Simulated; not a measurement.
# Nudged elastic band run: BH4NO

input.yaml

```yaml
crystal:
  periodic: [false, false, false]
  atoms:
    - { symbol: B, position_ang: [0.081171, 0.321598, 0.503124] }
    - { symbol: O, position_ang: [0.321784, -0.74874, 1.316636] }
    - { symbol: "N", position_ang: [-0.194418, 0.218904, -0.872602] }
    - { symbol: H, position_ang: [-0.241932, -0.647741, -1.392949] }
    - { symbol: H, position_ang: [0.112064, 1.415443, 1.019976] }
    - { symbol: H, position_ang: [0.286592, -1.597248, 0.864581] }
    - { symbol: H, position_ang: [-0.36536, 1.037682, -1.438768] }
magnetization:
  spin_polarized: true
basis:
  gaussian: { orbitals: def2-SVP }
hamiltonian:
  xc: pbe0
neb:
  order_check: false
  images: 9
  f_tol: 0.05
  max_iterations: 60
  optimiser: fire
  climbing: true
  final_atoms:
    - { symbol: B, position_ang: [-0.00581818, 1.22217326, 0.19913793] }
    - { symbol: O, position_ang: [-0.15440849, -1.63255635, 0.7933728] }
    - { symbol: "N", position_ang: [-0.11250886, 0.95648868, -1.01103032] }
    - { symbol: H, position_ang: [-0.4159772, -1.11906915, 0.01794849] }
    - { symbol: H, position_ang: [0.09280423, 1.50263676, 1.34283673] }
    - { symbol: H, position_ang: [0.79118198, -1.75362664, 0.65434949] }
    - { symbol: H, position_ang: [-0.19537248, 0.82385144, -1.99661713] }
  initial_path:
    images:
      - { positions_ang: [[0.081171, 0.321598, 0.503124], [0.321784, -0.74874, 1.316636], [-0.194418, 0.218904, -0.872602], [-0.241932, -0.647741, -1.392949], [0.112064, 1.415443, 1.019976], [0.286592, -1.597248, 0.864581], [-0.36536, 1.037682, -1.438768]] }
      - { positions_ang: [[0.06781612, 0.37987593, 0.47561623], [0.22729413, -0.81786154, 1.1928489], [-0.19175812, 0.26497384, -0.8860043], [-0.25213692, -0.68415858, -1.22391495], [0.13224615, 1.39772452, 1.06619932], [0.36770276, -1.57602085, 0.8766953], [-0.35126311, 1.03536469, -1.5014425]] }
      - { positions_ang: [[0.05446123, 0.43815385, 0.44810846], [0.13280425, -0.88698309, 1.06906181], [-0.18909825, 0.31104368, -0.89940661], [-0.26234183, -0.72057616, -1.0548809], [0.1524283, 1.38000603, 1.11242264], [0.44881351, -1.5547937, 0.8888096], [-0.33716622, 1.03304739, -1.56411699]] }
      - { positions_ang: [[0.04110635, 0.49643178, 0.42060069], [0.03831438, -0.95610463, 0.94527471], [-0.18643837, 0.35711351, -0.91280891], [-0.27254675, -0.75699374, -0.88584686], [0.17261044, 1.36228755, 1.15864595], [0.52992427, -1.53356655, 0.9009239], [-0.32306932, 1.03073008, -1.62679149]] }
      - { positions_ang: [[0.02775146, 0.55470971, 0.39309292], [-0.0561755, -1.02522617, 0.82148762], [-0.1837785, 0.40318335, -0.92621121], [-0.28275166, -0.79341132, -0.71681281], [0.19279259, 1.34456906, 1.20486927], [0.61103503, -1.5123394, 0.9130382], [-0.30897243, 1.02841278, -1.68946599]] }
      - { positions_ang: [[0.01439658, 0.61298763, 0.36558516], [-0.15066537, -1.09434772, 0.69770052], [-0.18111862, 0.44925319, -0.93961352], [-0.29295658, -0.8298289, -0.54777876], [0.21297474, 1.32685058, 1.25109259], [0.69214579, -1.49111225, 0.9251525], [-0.29487554, 1.02609547, -1.75214049]] }
      - { positions_ang: [[0.01035363, 0.73482476, 0.33229571], [-0.151414, -1.20198944, 0.71683498], [-0.16739667, 0.55070029, -0.95389688], [-0.3175607, -0.88767695, -0.43463331], [0.18894064, 1.36200782, 1.26944142], [0.71195303, -1.54361513, 0.8709919], [-0.27497493, 0.98564666, -1.80103582]] }
      - { positions_ang: [[0.00631068, 0.85666189, 0.29900626], [-0.15216262, -1.30963117, 0.73596943], [-0.15367472, 0.65214739, -0.96818024], [-0.34216482, -0.945525, -0.32148786], [0.16490654, 1.39716505, 1.28779025], [0.73176026, -1.59611801, 0.8168313], [-0.25507432, 0.94519786, -1.84993114]] }
      - { positions_ang: [[0.00226772, 0.97849901, 0.26571682], [-0.15291124, -1.41727289, 0.75510389], [-0.13995276, 0.75359448, -0.9824636], [-0.36676895, -1.00337305, -0.20834241], [0.14087243, 1.43232229, 1.30613908], [0.7515675, -1.64862089, 0.7626707], [-0.2351737, 0.90474905, -1.89882647]] }
      - { positions_ang: [[-0.00177523, 1.10033614, 0.23242737], [-0.15365987, -1.52491462, 0.77423835], [-0.12623081, 0.85504158, -0.99674696], [-0.39137307, -1.0612211, -0.09519696], [0.11683833, 1.46747952, 1.32448791], [0.77137474, -1.70112377, 0.70851009], [-0.21527309, 0.86430024, -1.9477218]] }
      - { positions_ang: [[-0.00581818, 1.22217326, 0.19913793], [-0.15440849, -1.63255635, 0.7933728], [-0.11250886, 0.95648868, -1.01103032], [-0.4159772, -1.11906915, 0.01794849], [0.09280423, 1.50263676, 1.34283673], [0.79118198, -1.75362664, 0.65434949], [-0.19537248, 0.82385144, -1.99661713]] }
```

Launched with:

```bash
$ dft run input.yaml --threads 2 --pin off --max-ram 3072MiB --backend cpu --events-out ev --progress --plain --runs-dir out
```

Output, in part (warnings, iteration lines):

```
NEB end point (image 0): max|allowed force component| = 2.045e-2 eV/Å (the criterion of neb.relax_end_points is 1.000e-2)
NEB end point (image 10): max|allowed force component| = 1.782e-2 eV/Å (the criterion of neb.relax_end_points is 1.000e-2)
NEB iter   1: max|band force component| = 2.108e1 eV/Å  barrier→ = 3.5944 eV  barrier← = 0.8266 eV  Δτ_max = 0.2000 Å  (289 SCF iters)
NEB iter   2: max|band force component| = 7.892e0 eV/Å  barrier→ = 3.3197 eV  barrier← = 0.5519 eV  Δτ_max = 0.0306 Å  (281 SCF iters)
NEB iter   3: max|band force component| = 5.643e0 eV/Å  barrier→ = 3.2631 eV  barrier← = 0.4953 eV  Δτ_max = 0.0521 Å  (278 SCF iters)
NEB iter   4: max|band force component| = 3.056e0 eV/Å  barrier→ = 3.1908 eV  barrier← = 0.4230 eV  Δτ_max = 0.0114 Å  (285 SCF iters)
NEB iter   5: max|band force component| = 2.304e0 eV/Å  barrier→ = 3.1622 eV  barrier← = 0.3943 eV  Δτ_max = 0.0203 Å  (260 SCF iters)
NEB iter   6: max|band force component| = 2.549e0 eV/Å  barrier→ = 3.1194 eV  barrier← = 0.3516 eV  Δτ_max = 0.0093 Å  (271 SCF iters)
NEB iter   7: max|band force component| = 1.090e0 eV/Å  barrier→ = 3.1040 eV  barrier← = 0.3362 eV  Δτ_max = 0.0108 Å  (247 SCF iters)
NEB iter   8: max|band force component| = 1.476e0 eV/Å  barrier→ = 3.0786 eV  barrier← = 0.3107 eV  Δτ_max = 0.0053 Å  (261 SCF iters)
NEB iter   9: max|band force component| = 7.879e-1 eV/Å  barrier→ = 3.0691 eV  barrier← = 0.3013 eV  Δτ_max = 0.0078 Å  (230 SCF iters)
NEB iter  10: max|band force component| = 1.245e0 eV/Å  barrier→ = 3.0524 eV  barrier← = 0.2846 eV  Δτ_max = 0.0045 Å  (240 SCF iters)
NEB iter  11: max|band force component| = 7.032e-1 eV/Å  barrier→ = 3.0457 eV  barrier← = 0.2778 eV  Δτ_max = 0.0067 Å  (223 SCF iters)
NEB iter  12: max|band force component| = 6.798e-1 eV/Å  barrier→ = 3.0332 eV  barrier← = 0.2653 eV  Δτ_max = 0.0031 Å  (231 SCF iters)
NEB iter  13: max|band force component| = 6.470e-1 eV/Å  barrier→ = 3.0278 eV  barrier← = 0.2600 eV  Δτ_max = 0.0063 Å  (218 SCF iters)
NEB iter  14: max|band force component| = 6.176e-1 eV/Å  barrier→ = 3.0178 eV  barrier← = 0.2499 eV  Δτ_max = 0.0029 Å  (229 SCF iters)
NEB iter  15: max|band force component| = 6.039e-1 eV/Å  barrier→ = 3.0133 eV  barrier← = 0.2455 eV  Δτ_max = 0.0058 Å  (219 SCF iters)
NEB iter  16: max|band force component| = 5.785e-1 eV/Å  barrier→ = 3.0048 eV  barrier← = 0.2370 eV  Δτ_max = 0.0027 Å  (226 SCF iters)
NEB iter  17: max|band force component| = 5.659e-1 eV/Å  barrier→ = 3.0010 eV  barrier← = 0.2332 eV  Δτ_max = 0.0054 Å  (216 SCF iters)
NEB iter  18: max|band force component| = 5.424e-1 eV/Å  barrier→ = 2.9966 eV  barrier← = 0.2288 eV  Δτ_max = 0.0025 Å  (222 SCF iters)
NEB iter  19: max|band force component| = 5.306e-1 eV/Å  barrier→ = 2.9950 eV  barrier← = 0.2272 eV  Δτ_max = 0.0050 Å  (215 SCF iters)
NEB iter  20: max|band force component| = 5.084e-1 eV/Å  barrier→ = 2.9921 eV  barrier← = 0.2243 eV  Δτ_max = 0.0074 Å  (222 SCF iters)
NEB iter  21: max|band force component| = 4.777e-1 eV/Å  barrier→ = 2.9880 eV  barrier← = 0.2202 eV  CI = image 7  Δτ_max = 0.0096 Å  (218 SCF iters)
NEB iter  22: max|band force component| = 4.397e-1 eV/Å  barrier→ = 2.9834 eV  barrier← = 0.2156 eV  CI = image 7  Δτ_max = 0.0116 Å  (226 SCF iters)
NEB iter  23: max|band force component| = 3.932e-1 eV/Å  barrier→ = 2.9785 eV  barrier← = 0.2106 eV  CI = image 7  Δτ_max = 0.0132 Å  (227 SCF iters)
NEB iter  24: max|band force component| = 3.356e-1 eV/Å  barrier→ = 2.9734 eV  barrier← = 0.2056 eV  CI = image 7  Δτ_max = 0.0160 Å  (237 SCF iters)
NEB iter  25: max|band force component| = 3.005e-1 eV/Å  barrier→ = 2.9677 eV  barrier← = 0.1999 eV  CI = image 7  Δτ_max = 0.0186 Å  (243 SCF iters)
NEB iter  26: max|band force component| = 2.830e-1 eV/Å  barrier→ = 2.9614 eV  barrier← = 0.1936 eV  CI = image 7  Δτ_max = 0.0210 Å  (252 SCF iters)
NEB iter  27: max|band force component| = 2.583e-1 eV/Å  barrier→ = 2.9543 eV  barrier← = 0.1864 eV  CI = image 7  Δτ_max = 0.0239 Å  (259 SCF iters)
NEB iter  28: max|band force component| = 2.427e-1 eV/Å  barrier→ = 2.9463 eV  barrier← = 0.1784 eV  CI = image 7  Δτ_max = 0.0024 Å  (265 SCF iters)
NEB iter  29: max|band force component| = 2.283e-1 eV/Å  barrier→ = 2.9452 eV  barrier← = 0.1773 eV  CI = image 7  Δτ_max = 0.0023 Å  (207 SCF iters)
NEB iter  30: max|band force component| = 2.244e-1 eV/Å  barrier→ = 2.9441 eV  barrier← = 0.1763 eV  CI = image 7  Δτ_max = 0.0044 Å  (198 SCF iters)
NEB iter  31: max|band force component| = 2.163e-1 eV/Å  barrier→ = 2.9422 eV  barrier← = 0.1744 eV  CI = image 7  Δτ_max = 0.0063 Å  (218 SCF iters)
NEB iter  32: max|band force component| = 2.027e-1 eV/Å  barrier→ = 2.9397 eV  barrier← = 0.1719 eV  CI = image 7  Δτ_max = 0.0081 Å  (222 SCF iters)
NEB iter  33: max|band force component| = 1.813e-1 eV/Å  barrier→ = 2.9368 eV  barrier← = 0.1690 eV  CI = image 7  Δτ_max = 0.0096 Å  (223 SCF iters)
NEB iter  34: max|band force component| = 1.788e-1 eV/Å  barrier→ = 2.9336 eV  barrier← = 0.1658 eV  CI = image 7  Δτ_max = 0.0108 Å  (224 SCF iters)
NEB iter  35: max|band force component| = 1.864e-1 eV/Å  barrier→ = 2.9302 eV  barrier← = 0.1624 eV  CI = image 7  Δτ_max = 0.0129 Å  (223 SCF iters)
NEB iter  36: max|band force component| = 2.130e-1 eV/Å  barrier→ = 2.9263 eV  barrier← = 0.1585 eV  CI = image 7  Δτ_max = 0.0149 Å  (225 SCF iters)
NEB iter  37: max|band force component| = 2.064e-1 eV/Å  barrier→ = 2.9218 eV  barrier← = 0.1540 eV  CI = image 7  Δτ_max = 0.0027 Å  (235 SCF iters)
NEB iter  38: max|band force component| = 1.836e-1 eV/Å  barrier→ = 2.9213 eV  barrier← = 0.1534 eV  CI = image 7  Δτ_max = 0.0023 Å  (203 SCF iters)
NEB iter  39: max|band force component| = 1.807e-1 eV/Å  barrier→ = 2.9208 eV  barrier← = 0.1530 eV  CI = image 7  Δτ_max = 0.0021 Å  (203 SCF iters)
NEB iter  40: max|band force component| = 3.319e-1 eV/Å  barrier→ = 2.9203 eV  barrier← = 0.1525 eV  CI = image 7  Δτ_max = 0.0009 Å  (200 SCF iters)
NEB iter  41: max|band force component| = 1.536e-1 eV/Å  barrier→ = 2.9202 eV  barrier← = 0.1524 eV  CI = image 7  Δτ_max = 0.0013 Å  (193 SCF iters)
NEB iter  42: max|band force component| = 1.511e-1 eV/Å  barrier→ = 2.9200 eV  barrier← = 0.1522 eV  CI = image 7  Δτ_max = 0.0005 Å  (200 SCF iters)
NEB iter  43: max|band force component| = 1.500e-1 eV/Å  barrier→ = 2.9199 eV  barrier← = 0.1521 eV  CI = image 7  Δτ_max = 0.0009 Å  (184 SCF iters)
NEB iter  44: max|band force component| = 1.477e-1 eV/Å  barrier→ = 2.9197 eV  barrier← = 0.1519 eV  CI = image 7  Δτ_max = 0.0014 Å  (195 SCF iters)
NEB iter  45: max|band force component| = 1.508e-1 eV/Å  barrier→ = 2.9194 eV  barrier← = 0.1516 eV  CI = image 7  Δτ_max = 0.0018 Å  (192 SCF iters)
NEB iter  46: max|band force component| = 1.403e-1 eV/Å  barrier→ = 2.9190 eV  barrier← = 0.1512 eV  CI = image 7  Δτ_max = 0.0022 Å  (191 SCF iters)
NEB iter  47: max|band force component| = 1.353e-1 eV/Å  barrier→ = 2.9185 eV  barrier← = 0.1507 eV  CI = image 7  Δτ_max = 0.0026 Å  (194 SCF iters)
NEB iter  48: max|band force component| = 1.298e-1 eV/Å  barrier→ = 2.9180 eV  barrier← = 0.1502 eV  CI = image 7  Δτ_max = 0.0034 Å  (198 SCF iters)
NEB iter  49: max|band force component| = 1.233e-1 eV/Å  barrier→ = 2.9173 eV  barrier← = 0.1495 eV  CI = image 7  Δτ_max = 0.0042 Å  (205 SCF iters)
NEB iter  50: max|band force component| = 1.171e-1 eV/Å  barrier→ = 2.9165 eV  barrier← = 0.1486 eV  CI = image 7  Δτ_max = 0.0052 Å  (216 SCF iters)
NEB iter  51: max|band force component| = 1.197e-1 eV/Å  barrier→ = 2.9155 eV  barrier← = 0.1476 eV  CI = image 7  Δτ_max = 0.0064 Å  (214 SCF iters)
NEB iter  52: max|band force component| = 1.182e-1 eV/Å  barrier→ = 2.9143 eV  barrier← = 0.1464 eV  CI = image 7  Δτ_max = 0.0077 Å  (216 SCF iters)
NEB iter  53: max|band force component| = 1.107e-1 eV/Å  barrier→ = 2.9129 eV  barrier← = 0.1450 eV  CI = image 7  Δτ_max = 0.0093 Å  (219 SCF iters)
NEB iter  54: max|band force component| = 1.007e-1 eV/Å  barrier→ = 2.9113 eV  barrier← = 0.1435 eV  CI = image 7  Δτ_max = 0.0111 Å  (226 SCF iters)
NEB iter  55: max|band force component| = 1.431e-1 eV/Å  barrier→ = 2.9096 eV  barrier← = 0.1418 eV  CI = image 7  Δτ_max = 0.0130 Å  (228 SCF iters)
NEB iter  56: max|band force component| = 3.826e-1 eV/Å  barrier→ = 2.9079 eV  barrier← = 0.1400 eV  CI = image 7  Δτ_max = 0.0050 Å  (236 SCF iters)
NEB iter  57: max|band force component| = 6.940e-1 eV/Å  barrier→ = 2.9077 eV  barrier← = 0.1399 eV  CI = image 7  Δτ_max = 0.0023 Å  (202 SCF iters)
NEB iter  58: max|band force component| = 1.743e-1 eV/Å  barrier→ = 2.9077 eV  barrier← = 0.1399 eV  CI = image 7  Δτ_max = 0.0028 Å  (193 SCF iters)
NEB iter  59: max|band force component| = 4.806e-1 eV/Å  barrier→ = 2.9076 eV  barrier← = 0.1398 eV  CI = image 7  Δτ_max = 0.0004 Å  (197 SCF iters)
NEB iter  60: max|band force component| = 3.943e-1 eV/Å  barrier→ = 2.9076 eV  barrier← = 0.1398 eV  CI = image 7  Δτ_max = 0.0007 Å  (177 SCF iters)
Error: NEB band did not converge after 60 iterations: max|band force component| = 3.94e-1 eV/Å (threshold 5.0e-2); raise `neb.max_iterations` in a new run, which can start from the last band evaluated (`neb.initial_path`, with `crystal.atoms` and `neb.final_atoms` set to its first and last images), …
```

The run ended unconverged. The band didn't meet its force threshold, so its energies are provisional: the largest band force was still 0.39 eV/Å, and over the last iterations the top stayed at 2.91 eV. The orbitals stay closed-shell, which can raise the energy where a bond breaks towards radicals; this wasn't checked here.

Final band (atoms are numbered from 1 in the order of the input):

```csv
image,path coordinate (Å),energy (eV),B1–O2 (Å),N3–H4 (Å),O2–H4 (Å)
0,0.00,0.00,1.37,1.01,2.77
1,0.34,0.08,1.37,1.01,2.65
2,0.69,0.36,1.38,1.01,2.40
3,1.06,0.76,1.41,1.02,2.00
4,1.42,1.77,1.46,1.12,1.55
5,1.79,2.77,1.56,1.43,1.17
6,2.18,2.80,1.74,1.85,1.00
7,2.56,2.91,2.11,2.03,0.98
8,2.86,2.85,2.40,2.14,0.97
9,3.16,2.79,2.68,2.23,0.97
10,3.47,2.77,2.92,2.34,0.97
```

The run took 8.7 min on 2 threads of Intel(R) Xeon(R) Platinum 8488C (Sapphire Rapids) (shared host), peak memory 0.16 GiB.
